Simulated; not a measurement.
Nudged elastic band run: BClFH3

The input (input.yaml):

```yaml
crystal:
  periodic: [false, false, false]
  atoms:
    - { symbol: B, position_ang: [-0.00798, 0.312172, -0.063326] }
    - { symbol: F, position_ang: [-0.010558, 0.557531, 1.248013] }
    - { symbol: H, position_ang: [1.053329, 0.26871, -0.6169] }
    - { symbol: H, position_ang: [-1.068701, 0.202332, -0.608807] }
    - { symbol: Cl, position_ang: [0.093238, -2.615337, 0.912302] }
    - { symbol: H, position_ang: [0.077973, -1.840107, 1.94032] }
basis:
  gaussian: { orbitals: "6-31G*" }
hamiltonian:
  xc: r2scan
neb:
  order_check: false
  images: 7
  f_tol: 0.05
  max_iterations: 60
  final_atoms:
    - { symbol: B, position_ang: [0.01567674, -0.40823824, -0.1741478] }
    - { symbol: F, position_ang: [0.00918465, 0.10988773, 1.7195447] }
    - { symbol: H, position_ang: [1.04930033, 0.10513872, -0.46454375] }
    - { symbol: H, position_ang: [-1.05206408, 0.03715934, -0.45315812] }
    - { symbol: Cl, position_ang: [0.07503377, -2.19361645, 0.10233141] }
    - { symbol: H, position_ang: [0.04016959, -0.7650301, 2.08157556] }
  initial_path:
    images:
      - { positions_ang: [[-0.00798, 0.312172, -0.063326], [-0.010558, 0.557531, 1.248013], [1.053329, 0.26871, -0.6169], [-1.068701, 0.202332, -0.608807], [0.093238, -2.615337, 0.912302], [0.077973, -1.840107, 1.94032]] }
      - { positions_ang: [[-0.00643096, 0.23652321, -0.04476322], [-0.00790374, 0.41185842, 1.35615045], [1.04701071, 0.20765528, -0.6089326], [-1.05975994, 0.15660267, -0.60232054], [0.09349486, -2.47443236, 0.84652212], [0.07089008, -1.65290622, 1.86494579]] }
      - { positions_ang: [[-0.00488193, 0.16087442, -0.02620044], [-0.00524948, 0.26618585, 1.46428791], [1.04069242, 0.14660056, -0.6009652], [-1.05081888, 0.11087333, -0.59583408], [0.09375172, -2.33352772, 0.78074224], [0.06380715, -1.46570544, 1.78957157]] }
      - { positions_ang: [[-0.00333289, 0.08522563, -0.00763766], [-0.00259522, 0.12051327, 1.57242536], [1.03437413, 0.08554583, -0.59299781], [-1.04187782, 0.065144, -0.58934762], [0.09400858, -2.19262308, 0.71496237], [0.05672423, -1.27850466, 1.71419736]] }
      - { positions_ang: [[-0.00178386, 0.00957684, 0.01092513], [5.904e-05, -0.0251593, 1.68056281], [1.02805584, 0.02449111, -0.58503041], [-1.03293676, 0.01941467, -0.58286116], [0.09426544, -2.05171844, 0.64918249], [0.0496413, -1.09130388, 1.63882314]] }
      - { positions_ang: [[0.00258129, -0.09487693, -0.03534311], [0.00234044, 0.00860246, 1.69030828], [1.03336697, 0.04465301, -0.55490874], [-1.03771859, 0.02385083, -0.5504354], [0.08945752, -2.08719294, 0.51246972], [0.04727337, -1.00973544, 1.74951125]] }
      - { positions_ang: [[0.00694644, -0.1993307, -0.08161134], [0.00462184, 0.04236422, 1.70005375], [1.03867809, 0.06481492, -0.52478708], [-1.04250042, 0.028287, -0.51800964], [0.0846496, -2.12266744, 0.37575695], [0.04490545, -0.92816699, 1.86019935]] }
      - { positions_ang: [[0.01131159, -0.30378447, -0.12787957], [0.00690324, 0.07612598, 1.70979923], [1.04398921, 0.08497682, -0.49466541], [-1.04728225, 0.03272317, -0.48558388], [0.07984169, -2.15814195, 0.23904418], [0.04253752, -0.84659855, 1.97088746]] }
      - { positions_ang: [[0.01567674, -0.40823824, -0.1741478], [0.00918465, 0.10988773, 1.7195447], [1.04930033, 0.10513872, -0.46454375], [-1.05206408, 0.03715934, -0.45315812], [0.07503377, -2.19361645, 0.10233141], [0.04016959, -0.7650301, 2.08157556]] }
```

Launched with:

```bash
$ dft run input.yaml --threads 1 --pin off --max-ram 2048MiB --backend cpu --events-out ev --progress --plain --runs-dir out
```

Output, in part (warnings, iteration lines, the closing report on the highest movable image, with atoms numbered from 0):

```
NEB end point (image 0): max|allowed force component| = 4.884e-3 eV/Å (the criterion of neb.relax_end_points is 1.000e-2)
NEB end point (image 8): max|allowed force component| = 2.103e-2 eV/Å (the criterion of neb.relax_end_points is 1.000e-2)
NEB iter   1: max|band force component| = 5.645e0 eV/Å  barrier→ = 2.0098 eV  barrier← = 1.5322 eV  Δτ_max = 0.2000 Å  (219 SCF iters)
NEB iter   2: max|band force component| = 3.055e0 eV/Å  barrier→ = 1.0588 eV  barrier← = 0.5812 eV  Δτ_max = 0.1536 Å  (216 SCF iters)
NEB iter   3: max|band force component| = 1.375e0 eV/Å  barrier→ = 0.9018 eV  barrier← = 0.4242 eV  Δτ_max = 0.1104 Å  (202 SCF iters)
NEB iter   4: max|band force component| = 1.361e0 eV/Å  barrier→ = 0.9234 eV  barrier← = 0.4458 eV  Δτ_max = 0.0485 Å  (195 SCF iters)
NEB iter   5: max|band force component| = 8.214e-1 eV/Å  barrier→ = 0.8715 eV  barrier← = 0.3939 eV  Δτ_max = 0.0570 Å  (190 SCF iters)
NEB iter   6: max|band force component| = 3.831e-1 eV/Å  barrier→ = 0.8218 eV  barrier← = 0.3442 eV  CI = image 5  Δτ_max = 0.0337 Å  (190 SCF iters)
NEB iter   7: max|band force component| = 1.719e-1 eV/Å  barrier→ = 0.8164 eV  barrier← = 0.3388 eV  CI = image 5  Δτ_max = 0.0110 Å  (192 SCF iters)
NEB iter   8: max|band force component| = 8.096e-2 eV/Å  barrier→ = 0.8153 eV  barrier← = 0.3377 eV  CI = image 5  Δτ_max = 0.0065 Å  (195 SCF iters)
NEB iter   9: max|band force component| = 2.406e-2 eV/Å  barrier→ = 0.8150 eV  barrier← = 0.3374 eV  CI = image 5  Δτ_max = 0.0000 Å  (345 SCF iters)
Total energy: -15961.50002996 eV, -586.5743070077 hartree
Atom 0 at     0.010596    -0.178664     0.031421 Å, force    -0.000365     0.008723     0.015764 eV/Å
Atom 1 at     0.004757     0.142858     1.538504 Å, force     0.000085    -0.012449    -0.002877 eV/Å
Atom 2 at     1.056033     0.101675    -0.460794 Å, force    -0.000524    -0.000433    -0.007316 eV/Å
Atom 3 at    -1.053812     0.033407    -0.454274 Å, force     0.000819    -0.000769    -0.007452 eV/Å
Atom 4 at     0.076230    -2.156918     0.538928 Å, force    -0.000227    -0.008634    -0.004698 eV/Å
Atom 5 at     0.043496    -1.057057     1.617816 Å, force     0.000211     0.013562     0.006579 eV/Å
Dipole moment:     0.000118     0.010132     0.172439 e Å
```

The run converged. A vibrational analysis at the climbing image gives one clearly imaginary mode, 819i cm⁻¹: a first-order saddle point. The orbitals stay closed-shell, which can raise the energy where a bond breaks towards radicals; this wasn't checked here.

Final band (atoms are numbered from 1 in the order of the input):

```
image  path coordinate (Å)  energy (eV)  B1–F2 (Å)  Cl5–H6 (Å)  B1–Cl5 (Å)
    0                 0.00         0.00       1.33        1.29        3.09
    1                 0.28         0.01       1.34        1.29        2.92
    2                 0.55         0.07       1.35        1.29        2.72
    3                 0.83         0.24       1.37        1.30        2.47
    4                 1.11         0.58       1.43        1.37        2.22
    5                 1.38         0.82       1.54        1.54        2.04
    6                 1.65         0.66       1.68        1.81        1.92
    7                 1.92         0.52       1.82        2.12        1.85
    8                 2.19         0.48       1.96        2.44        1.81
```

The run took 2 min on 1 thread of Arm Neoverse V2 (shared host), peak memory 0.1 GiB.
